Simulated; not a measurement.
Input (CCSDT/cc-pVDZ):

Input:
```yaml
crystal:
  periodic: [false, false, false]
  atoms:
    - {symbol: O, position_ang: [0.05728725, 0.81312084, -0.03996413]}
    - {symbol: O, position_ang: [0.04221979, -0.70897730, -0.01520246]}
    - {symbol: H, position_ang: [-0.79605634, -0.83314830, 0.44133267]}
basis:
  gaussian:
    orbitals: cc-pVDZ
total_charge: -1
magnetization: {spin_polarized: false}
correlation: {method: ccsdt, electrons: outside_noble_gas}
```

End of the output:

```
cycle   4  -10.76996059 eV  change    2.2e-2 eV  update   4.7e-3
cycle   5  -10.76780409 eV  change    2.2e-3 eV  update   2.6e-3
cycle   6  -10.77030706 eV  change   -2.5e-3 eV  update   1.0e-3
cycle   7  -10.77056793 eV  change   -2.6e-4 eV  update   6.2e-4
cycle   8  -10.77016901 eV  change    4.0e-4 eV  update   3.5e-4
cycle   9  -10.77010676 eV  change    6.2e-5 eV  update   1.7e-4
cycle  10  -10.77014485 eV  change   -3.8e-5 eV  update   6.9e-5
cycle  11  -10.77013119 eV  change    1.4e-5 eV  update   4.1e-5
cycle  12  -10.77017769 eV  change   -4.6e-5 eV  update   2.1e-5
cycle  13  -10.77018778 eV  change   -1.0e-5 eV  update   1.0e-5
cycle  14  -10.77019564 eV  change   -7.9e-6 eV  update   5.5e-6
cycle  15  -10.77019761 eV  change   -2.0e-6 eV  update   2.4e-6
cycle  16  -10.77019742 eV  change    1.9e-7 eV  update   1.3e-6
coupled cluster: 0.10 GiB planned
Total energy: -4096.27085476 eV, -150.5351773601 hartree
```
